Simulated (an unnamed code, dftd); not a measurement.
System: C2H4N, charge 0, doublet. C2H4N (SMILES C1C[N]1, doublet).
B3LYP-D3(BJ)/def2-TZVP minimum from the unnamed code:
```xyz
7

C     -0.0055    -0.3400     0.7380
N      0.0239     0.9117    -0.0030
C     -0.0125    -0.3447    -0.7357
H     -0.9209    -0.5404     1.2869
H     -0.9331    -0.5486    -1.2745
H      0.9033    -0.5884     1.2783
H      0.8910    -0.5965    -1.2831
```
Charge 0, spin multiplicity 2.

Property: atomisation energy (electronic, to ground-state atoms), in kcal/mol. Radicals and triplets start from unrestricted determinants; spin-orbit coupling is neglected. CBS(X,Y): correlation extrapolated as X^-3, Hartree-Fock from the larger set. A bracket is a step between two methods taken in the basis named. The functionals are non-relativistic, so their misses hold any scalar relativity. Double hybrids freeze cores in their MP2 part. '+ core + X2C': CCSD(T) terms for core correlation (cc-pwCVTZ) and scalar relativity (cc-pVTZ-DK). Where a partner has so few electrons that a lower coupled-cluster level is exact, that level stands in.

Compared with CCSD(T)/CBS(aug-cc-pVTZ,aug-cc-pVQZ) + [CCSDT(Q) - CCSD(T)]/aug-cc-pVDZ + core + X2C (unnamed code): 619.2 kcal/mol.

Q: Rank these levels by how close they come to it, closest first: B2GP-PLYP-D3(BJ)/def2-TZVPD (unnamed code + dftd3); CAM-B3LYP-D3(BJ)/def2-TZVPD (unnamed code + dftd3); wB97M-V/def2-TZVPD (unnamed code); B3LYP-D4/def2-TZVPD (unnamed code + dftd4).

A: wB97M-V/def2-TZVPD (622.3 kcal/mol, difference 3.1), B3LYP-D4/def2-TZVPD (624.1 kcal/mol, difference 4.9), CAM-B3LYP-D3(BJ)/def2-TZVPD (625.6 kcal/mol, difference 6.4), B2GP-PLYP-D3(BJ)/def2-TZVPD (611.0 kcal/mol, difference -8.2)
